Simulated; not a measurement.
**Ligand exchange: C4H10S + NaSH → C3H8S2 + CH3Na**

Species: C4H10S `CCCCS`, singlet; NaSH `[Na][SH]`, singlet; C3H8S2 `SCCCS`, singlet; CH3Na `[CH3][Na]`, singlet. The partners trade CH3 for SH: C–CH3 and Na–SH bonds give way to C–SH and Na–CH3.

Shapes, held fixed at every level: PBE0-D4/def2-TZVP. Flexible molecules stand in one conformer, not always the lowest. Programs: an electronic-structure code. The zero-point and thermal change to 298 K, harmonic and unscaled (PBE0-D4/def2-TZVP), is -8.5 kJ/mol.

Q: Estimate ΔH(298 K) of this reaction.

A: The highest level, CCSD(T)/def2-TZVPP, gives ΔH(298 K) = +197.8 kJ/mol; the levels span +183.0 to +231.5. The column of differences is taken from that level and isn't an error. No measured value is set beside it here. Outer-core shells of Na are correlated in most correlated rows, in sets that cover them unevenly.

```tsv
level	kind	ΔH(298 K) (kJ/mol)	less CCSD(T)/def2-TZVPP
HF/def2-TZVPP	Hartree–Fock	+231.5	+33.7
SPW92/def2-TZVPP	LDA	+183.0	-14.8
r2SCAN-D4/def2-TZVPP	meta-GGA	+201.6	+3.8
r2SCAN0-D4/def2-TZVPP	global hybrid	+209.1	+11.3
wB97X-V/def2-TZVPP	range-separated hybrid	+202.0	+4.2
MP2/def2-SVP	perturbation theory	+210.8	+13.0
CCSD/def2-TZVPP	coupled cluster or CI	+203.7	+5.9
CCSD(T)/def2-TZVPP	coupled cluster or CI	+197.8	0.0
```

Timing: 28 timed runs behind this (inputs of 3 to 15 atoms) took 0.3 s to 18 min of wall time each (median 2.7 s), on 2 to 4 threads of various AMD EPYC, Arm Neoverse and Intel Xeon processors (where recorded). Some hosts were shared with other jobs. The program was a development build.
